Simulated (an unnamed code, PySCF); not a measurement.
System: C3H5N (charge 0, singlet). 
Coordinates optimised at B3LYP-D3(BJ)/def2-TZVP (unnamed code):
```xyz
9

C     -1.5290     0.2840    -0.1251
C     -0.2976    -0.5526    -0.4537
N      0.8749    -0.0301     0.1651
C      1.8162     0.4197     0.6833
H     -1.4021     1.3088    -0.4729
H     -1.7052     0.3036     0.9501
H     -2.4041    -0.1449    -0.6144
H     -0.4263    -1.5820    -0.1143
H     -0.1245    -0.5812    -1.5311
```
Charge 0, spin multiplicity 1.

PBE beside other levels, property by property. Cores are frozen in the correlated levels unless marked. Open shells are spin-unrestricted. Spin-orbit coupling is left out. Non-relativistic. CBS(X,Y): correlation extrapolated as X^-3; Hartree-Fock from the larger set. [CCSD(T)-MP2]/basis is that difference in the basis named. Rows marked 298 K are enthalpies with B3LYP-D3(BJ) harmonic zero-point and thermal terms from PySCF. Enthalpies of formation rest on the atoms' values in the G2/97 table (older ones for B and Si), with no core term in the frozen-core levels. Anions need diffuse functions, of which def2-TZVPD holds fewer than the aug- sets. The coupled-cluster column (unnamed code) is a level with limits of its own: (a) RI-MP2/CBS(aug-cc-pVTZ,aug-cc-pVQZ)+[CCSD(T)-MP2]/aug-cc-pVTZ; (b) CCSD(T)/CBS(cc-pVTZ,cc-pVQZ).

```tsv
property	SVWN5/def2-TZVPD (unnamed code)	HSE06/def2-TZVPD (unnamed code)	CCSD(T)/cc-pVTZ (unnamed code)	coupled cluster	measured
enthalpy of formation at 298 K by atomisation (kcal/mol)	-91.7	32.4	60.8	38.6 (b)	33.9
C-H bond dissociation enthalpy, 298 K, to [C-]#[N+][CH]C + H atom (kcal/mol)	95.3	86.5	92.6	94.2 (a)	-
C-C bond dissociation enthalpy, 298 K, to [CH3] (CH3) + [C-]#[N+][CH2] (kcal/mol)	97.8	80.7	84.1	86.2 (a)	-
deprotonation enthalpy (C-H bond), 298 K, to [C-]#[N+][CH-]C + H+ (kcal/mol)	369.1	383.7	391.8	385.7 (a)	-
C-H bond dissociation enthalpy, 298 K, to [C-]#[N+]C[CH2] + H atom (kcal/mol)	111.1	99.0	102.3	103.7 (a)	-
```

Measured values: CRC Handbook, as tabulated in the package chemicals; they hold spin-orbit effects, and any other conformers, which all levels lack, and core correlation, which the frozen-core levels lack. This is an older compilation, not checked against later work.

**Question.** What does PBE/def2-TZVPD (unnamed code) give for each property, and on which side of the measured value, or else of coupled cluster, does it fall?

**Answer.** 
- enthalpy of formation at 298 K by atomisation: PBE lies 20.0 kcal/mol below the measured value; PBE gives 13.9 kcal/mol.
- C-H bond dissociation enthalpy, 298 K, to [C-]#[N+][CH]C + H atom: PBE lies 9.1 kcal/mol below coupled cluster; PBE gives 85.1 kcal/mol.
- C-C bond dissociation enthalpy, 298 K, to [CH3] (CH3) + [C-]#[N+][CH2]: PBE lies 5.8 kcal/mol below coupled cluster; PBE gives 80.4 kcal/mol.
- deprotonation enthalpy (C-H bond), 298 K, to [C-]#[N+][CH-]C + H+: PBE lies 8.1 kcal/mol below coupled cluster; PBE gives 377.6 kcal/mol.
- C-H bond dissociation enthalpy, 298 K, to [C-]#[N+]C[CH2] + H atom: PBE lies 4.7 kcal/mol below coupled cluster; PBE gives 99.0 kcal/mol.
